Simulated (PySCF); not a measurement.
Isomers of C3H4O2, mass 72.021 u with the commonest isotopes. Theory: PySCF 2.14.0, PBE0-D3(BJ)/def2-SVP geometry optimisation, gas phase. One conformer each, none proved a minimum here; rigid rotors.

Question: Order these by radius of gyration √(Σ m r²/M), largest first.
A. `[CH2:1]=[CH:2][O:3][CH:4]=[O:5]` with C1–C2–O3–C4 -179°, C2–O3–C4–O5 -1°
B. 3-oxetanone (`O=C1COC1`)
C. `[O:1]=[CH:2][CH2:3][CH:4]=[O:5]` with O1–C2–C3–C4 11°, C2–C3–C4–O5 144°
D. `[CH2:1]=[C:2]([OH:3])[CH:4]=[O:5]` with C1–C2–O3–H 180°, C1–C2–C4–O5 180° (2-hydroxyprop-2-enal)

Answer: C (1.654 Å), A (1.593 Å), D (1.485 Å), B (1.389 Å).

Question: Order these by out-of-plane moment Σ m c² = (Ia + Ib − Ic)/2, largest first.
A. 3-oxetanone, `O=C1COC1`
B. `[CH2:1]=[CH:2][O:3][CH:4]=[O:5]` with C1–C2–O3–C4 -179°, C2–O3–C4–O5 -1°
C. `[CH3:1][O:2][CH:3]=[C:4]=[O:5]` with C1–O2–C3–C4 0°
D. `[O:1]=[CH:2][CH2:3][CH:4]=[O:5]` with O1–C2–C3–C4 11°, C2–C3–C4–O5 144°

Answer: D (3.92 u·Å²), A (3.27 u·Å²), C (1.63 u·Å²), B (0.00 u·Å²).

Question: Order these by dipole moment, largest first.
A. `[CH2:1]=[CH:2][O:3][CH:4]=[O:5]` with C1–C2–O3–C4 -179°, C2–O3–C4–O5 -1°
B. 3-oxetanone, `O=C1COC1`
C. `[CH2:1]=[C:2]([OH:3])[CH:4]=[O:5]` with C1–C2–O3–H 180°, C1–C2–C4–O5 180°
D. `[O:1]=[CH:2][CH2:3][CH:4]=[O:5]` with O1–C2–C3–C4 11°, C2–C3–C4–O5 144° (malondialdehyde)
E. `[CH3:1][O:2][CH:3]=[C:4]=[O:5]` with C1–O2–C3–C4 0°

Answer: D (2.88 D), C (1.71 D), A (1.47 D), E (0.96 D), B (0.77 D).

```
   SMILES  point group  Ia (u·Å²)  Ib (u·Å²)  Ic (u·Å²)      κ  μa (D)  μb (D)  μc (D)
 O=C1COC1          C2v      40.93     101.20     135.59  -0.71    0.77    0.00    0.00
  O=CCC=O           C1      32.09     168.87     193.12  -0.94    1.23    2.47    0.81
  C=COC=O           Cs      24.14     158.68     182.82  -0.95    1.10    0.98    0.01
C=C(O)C=O           Cs      48.74     110.07     158.81  -0.61    0.90    1.46    0.00
  COC=C=O           Cs      37.93     145.68     180.35  -0.87    0.92    0.27    0.02
```

Run times: 5 timed runs behind this (PBE0-D3(BJ)/def2-SVP geometry optimisation; inputs of 9 atoms) took 18 to 71 s of wall time each (median 24 s), on one thread of Arm Neoverse V1 (where recorded). Some hosts were shared, so the times are rough.
